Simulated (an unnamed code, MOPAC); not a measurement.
Species: C5H6N, charge 1, multiplicity 1. SMILES: c1c[nH+]ccc1

Atoms: N1, C2, C3, C4, C5, C6, H7, H8, H9, H10, H11, H12. Bonds: N1-C3, N1-C4, N1-H12, C2-C5, C2-C6, C2-H7, C3-C6, C3-H8, C4-C5, C4-H9, C5-H10, C6-H11.

Bond lengths (Å) and angles (degrees) optimised at MNDO with MOPAC; HF/3-21G with the unnamed code; HF/6-31G* with the unnamed code, each started from the B3LYP-D3(BJ)/def2-TZVP structure (unnamed code) of the last column. A row stands for all coordinates that are equal there; 9 of 16 kinds are shown. 6-31G* holds six Cartesian d functions. No wavenumbers were computed at MNDO, so these may be saddle points.

```
coordinate            MNDO  HF/3-21G  HF/6-31G*  B3LYP-D3(BJ)/def2-TZVP
----------  --------------  --------  ---------  ----------------------
N1-C3                1.379     1.344      1.338                   1.346
N1-H12               1.012     1.007      1.002                   1.014
C2-C5                1.412     1.389      1.391                   1.392
C2-H7                1.093     1.071      1.074                   1.082
C3-C6                1.404     1.369      1.371                   1.377
C3-H8       1.093 to 1.096     1.069      1.072                   1.080
C3-N1-C4             122.8     122.7      123.2                   123.2
N1-C3-C6             118.9     119.7      119.7                   119.3
C5-C2-C6             119.2     120.2      120.3                   120.1
```

A range marks coordinates that this level makes unequal.

Mean signed difference of all 12 bond lengths from B3LYP-D3(BJ)/def2-TZVP: MNDO 0.019 Å, HF/3-21G -0.008 Å, HF/6-31G* -0.007 Å.
